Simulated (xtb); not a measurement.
CH4S, triplet, at the geometry of the source list (a higher spin typed on purpose: for a closed-shell molecule this is an excited state); xtb 6.7.1 with GFN2-xTB.

Here is a job for xtb.
```
$ xtb mol.xyz --gfn 2 --uhf 2 --json

# file mol.xyz
6

C     -0.50390000    -0.01360000     0.01140000
S      1.12520000     0.78930000    -0.10180000
H     -0.59580000    -0.52580000     0.96380000
H     -1.23950000     0.78140000    -0.05410000
H     -0.63110000    -0.70500000    -0.81550000
H      1.84520000    -0.32630000    -0.00380000
```

Output, abridged:

```
   ID    Z sym.   atoms
    1    6 C      1
    2   16 S      2
    3    1 H      3-6

           -------------------------------------------------
          |                Calculation Setup                |
           -------------------------------------------------

           -------------------------------------------------
          |                 G F N 2 - x T B                 |
           -------------------------------------------------

          ...................................................
          :                      SETUP                      :
          :.................................................:
          :  # basis functions                  18          :
          :  # atomic orbitals                  17          :
          :  # shells                            9          :
          :  # electrons                        14          :
          :  max. iterations                   250          :
          :  Hamiltonian                  GFN2-xTB          :
          :  restarted?                      false          :
          :  GBSA solvation                  false          :
          :  PC potential                    false          :
          :  electronic temp.          300.0000000     K    :
          :  accuracy                    1.0000000          :
          :  -> integral cutoff          0.2500000E+02      :
          :  -> integral neglect         0.1000000E-07      :
          :  -> SCF convergence          0.1000000E-05 Eh   :
          :  -> wf. convergence          0.1000000E-03 e    :
          :  Broyden damping             0.4000000          :
          :  net charge                          0          :
          :  unpaired electrons                  2          :
          ...................................................

 iter      E             dE          RMSdq      gap      omega  full diag
   1     -7.2791145 -0.727911E+01  0.762E+00    1.75       0.0  T
   2     -7.2865222 -0.740771E-02  0.360E+00    1.58       1.0  T
   3     -7.2871185 -0.596342E-03  0.987E-01    1.38       1.0  T
   4     -7.2877597 -0.641143E-03  0.574E-01    1.41       1.0  T
   5     -7.2879280 -0.168296E-03  0.107E-01    1.42       1.0  T
   6     -7.2879277  0.270196E-06  0.621E-02    1.43       1.0  T
   7     -7.2879304 -0.270164E-05  0.136E-02    1.43       3.0  T
   8     -7.2879304 -0.283327E-07  0.362E-03    1.43      11.3  T
   9     -7.2879304 -0.467112E-08  0.145E-03    1.43      28.1  T
  10     -7.2879304 -0.330249E-09  0.210E-04    1.43     194.4  T
  11     -7.2879304 -0.619682E-11  0.600E-05    1.43     680.8  T

   *** convergence criteria satisfied after 11 iterations ***

 transition dipole moment (au) for excitation:           7           8
     X       Y       Z
  -0.0021  -0.0109  -0.1083  total (au/Debye):    0.109   0.277
 dE (eV)             :    5.845
 oscillator strength :  0.24003E-02

         :::::::::::::::::::::::::::::::::::::::::::::::::::::
         ::                     SUMMARY                     ::
         :::::::::::::::::::::::::::::::::::::::::::::::::::::
         :: total energy              -7.218683525139 Eh    ::
         :: gradient norm              0.115756276269 Eh/a0 ::
         :: HOMO-LUMO gap              1.429339152178 eV    ::
         ::.................................................::
         :: SCC energy                -7.287930341778 Eh    ::
         :: -> isotropic ES            0.001929177929 Eh    ::
         :: -> anisotropic ES         -0.001580478799 Eh    ::
         :: -> anisotropic XC          0.007435761529 Eh    ::
         :: -> dispersion             -0.001851968372 Eh    ::
         :: repulsion energy           0.069246816639 Eh    ::
         :: add. restraining           0.000000000000 Eh    ::
         :: total charge              -0.000000000000 e     ::
         :::::::::::::::::::::::::::::::::::::::::::::::::::::

           -------------------------------------------------
          |                Property Printout                |
           -------------------------------------------------

    * Orbital Energies and Occupations

         #    Occupation            Energy/Eh            Energy/eV
      -------------------------------------------------------------
         1        2.0000           -0.7305190             -19.8784
         2        2.0000           -0.5988142             -16.2946
         3        2.0000           -0.5111858             -13.9101
         4        2.0000           -0.4991916             -13.5837
         5        2.0000           -0.4740631             -12.8999
         6        2.0000           -0.4620487             -12.5730
         7        1.0000           -0.4128961             -11.2355
         8        1.0000           -0.1980853              -5.3902 (HOMO)
         9                         -0.1455580              -3.9608 (LUMO)
        10                         -0.0360437              -0.9808
        11                         -0.0173412              -0.4719
        12                         -0.0008175              -0.0222
        13                          0.1363994               3.7116
        14                          0.2108241               5.7368
        15                          0.2287496               6.2246
        16                          0.2331380               6.3440
        17                          0.5199339              14.1481
      -------------------------------------------------------------
                  HL-Gap            0.0525272 Eh            1.4293 eV
             Fermi-level           -0.3046470 Eh           -8.2899 eV

     #   Z          covCN         q      C6AA      α(0)
     1   6 C        3.744    -0.108    22.633     6.787
     2  16 S        1.892    -0.146   147.208    20.421
     3   1 H        0.925     0.049     2.335     2.390
     4   1 H        0.925     0.036     2.505     2.475
     5   1 H        0.925     0.049     2.335     2.390
     6   1 H        0.923     0.121     1.609     1.984

 Mol. C6AA /au·bohr⁶  :        517.665222
 Mol. C8AA /au·bohr⁸  :      17105.134221
 Mol. α(0) /au        :         36.445407

Wiberg/Mayer (AO) data.
largest (>0.10) Wiberg bond orders for each atom

 ---------------------------------------------------------------------------
     #   Z sym  total        # sym  WBO       # sym  WBO       # sym  WBO
 ---------------------------------------------------------------------------
     1   6 C    3.910 --     2 S    0.999     4 H    0.991     3 H    0.934
                             5 H    0.934
     2  16 S    2.039 --     1 C    0.999     6 H    0.923
     3   1 H    0.995 --     1 C    0.934
     4   1 H    0.999 --     1 C    0.991
     5   1 H    0.995 --     1 C    0.934
     6   1 H    0.981 --     2 S    0.923
 ---------------------------------------------------------------------------

Topologies differ in total number of bonds
Writing topology from bond orders to xtbtopo.mol

molecular dipole:
                 x           y           z       tot (Debye)
 q only:        0.015      -0.350       0.035
   full:       -0.512      -0.929       0.104       2.709
molecular quadrupole (traceless):
                xx          xy          yy          xz          yz          zz
 q only:        0.932      -1.076      -0.720       0.086       0.073      -0.211
  q+dip:       -0.353      -4.263      -1.417       0.472       0.411       1.770
   full:       -0.630      -4.063      -1.587       0.467       0.469       2.217

           -------------------------------------------------
          | TOTAL ENERGY               -7.218683525139 Eh   |
          | GRADIENT NORM               0.115756276269 Eh/α |
          | HOMO-LUMO GAP               1.429339152178 eV   |
           -------------------------------------------------

normal termination of xtb
```
